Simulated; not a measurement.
Born–Oppenheimer molecular dynamics of C2H7Al (10 atoms, charge 0, multiplicity 1). It starts at the highest image of a converged band. Of that band: Neighbouring images differ by up to 1.4 eV, so the band resolves the path poorly. A vibrational analysis at the climbing image gives one clearly imaginary mode, 1067i cm⁻¹: a first-order saddle point.

Computed with an electronic-structure code, RKS BLYP-D4/def2-SVPD.

```
ensemble                      : NVE (velocity Verlet)
time step                     : 0.5 fs
steps asked                   : 200
starting velocities drawn for : 100 K
seed                          : 2172
```

First frame:

```xyz
10
Properties=species:S:1:pos:R:3
Al 0.655 -0.080 -0.882
C 0.891 -0.064 1.454
H 0.144 -0.834 1.733
H 1.828 -0.222 2.015
H 0.507 0.959 1.649
H 1.971 -0.248 -0.003
C -1.314 0.106 -0.691
H -1.701 -0.819 -0.215
H -1.554 0.949 -0.011
H -1.843 0.253 -1.649
```

(1) How far do the bonds stretch over the last three quarters of this one trajectory? (Pairs bonded in most of those frames.)

Results:

(1) 
```tsv
bond	mean (Å)	spread (Å)	shortest	longest
Al1–C2	1.988	0.113	1.84	2.18
Al1–H6	1.739	0.186	1.42	2.05
Al1–C7	2.016	0.051	1.94	2.13
C2–H3	1.117	0.020	1.08	1.15
C2–H4	1.115	0.014	1.09	1.15
C2–H5	1.116	0.011	1.09	1.14
C7–H8	1.119	0.012	1.09	1.15
C7–H9	1.124	0.016	1.10	1.15
C7–H10	1.122	0.019	1.10	1.17
```

Pairs bonded in part of these frames only: Al1–H6 76 %.

Mean temperature of the second half: 1459 K. The conserved energy stayed within 0.2 meV per atom of its start (net change -0.1 meV per atom), so the integration is sound. The kinetic energy rose, since the run started high on the potential surface and went downhill. A run of 0.1 ps of so small a system gives no equilibrium averages. The orbitals stay closed-shell, which can raise the energy where a bond breaks towards radicals; this wasn't checked here.

The run took 3.4 min on 4 threads of Arm Neoverse V2 (shared host), peak memory 0.14 GiB.
